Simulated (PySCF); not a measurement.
**What binds to chloride, and how strongly**

Gas-phase complexes of chloride (charge -1), each in one structure from a short search with a few starts, optimised by PBE0-D3(BJ)/def2-SVPD or PBE0-D3(BJ)/def2-TZVPD; other ways of binding may lie lower. Energies in kcal/mol, PBE0-D3(BJ)/def2-TZVPD, counterpoise-corrected (PySCF): interaction is complex less parts frozen as they stand in it, binding adds what it costs to deform them. Contacts are written partner···chloride; electrostatic, Pauli and orbital are terms of the uncorrected same energy, whose rest is dispersion or correlation.

Frequency runs check only 5 of the 7 structures; these show no clear imaginary mode.

(1) Order these partners of chloride by binding energy, strongest first: hydrogen fluoride, chlorine, sulfur trioxide, fluoromethane, formic acid, carbon dioxide, hydrogen sulfide.

Results:

(1) sulfur trioxide (-50.4), chlorine (-29.2), hydrogen fluoride (-24.9), formic acid (-23.2), hydrogen sulfide (-15.1), fluoromethane (-9.1), carbon dioxide (-7.8).
```
          partner  contact  distance (Å)  binding  interaction  electrostatic  Pauli  orbital
  sulfur trioxide   S···Cl          2.23    -50.4        -69.0         -100.8  140.9   -108.0
         chlorine  Cl···Cl          2.29    -29.2        -44.7          -62.2  106.2    -88.2
hydrogen fluoride   H···Cl          1.87    -24.9        -27.2          -30.2   22.0    -18.8
      formic acid   H···Cl          1.84    -23.2        -28.5          -32.1   29.9    -25.7
 hydrogen sulfide   H···Cl          1.93    -15.1        -17.4          -23.6   31.3    -24.5
    fluoromethane   C···Cl          3.21     -9.1         -9.5          -11.0    6.4     -4.2
   carbon dioxide   C···Cl          2.77     -7.8        -11.2          -18.6   17.3     -9.2
```

Run times: 12 timed runs behind this (inputs of 3 to 6 atoms) took 2.6 s to 5.7 min of wall time each (median 24 s), on one thread of various AMD EPYC, Arm Neoverse and Intel Xeon processors. The hosts were shared with other jobs.
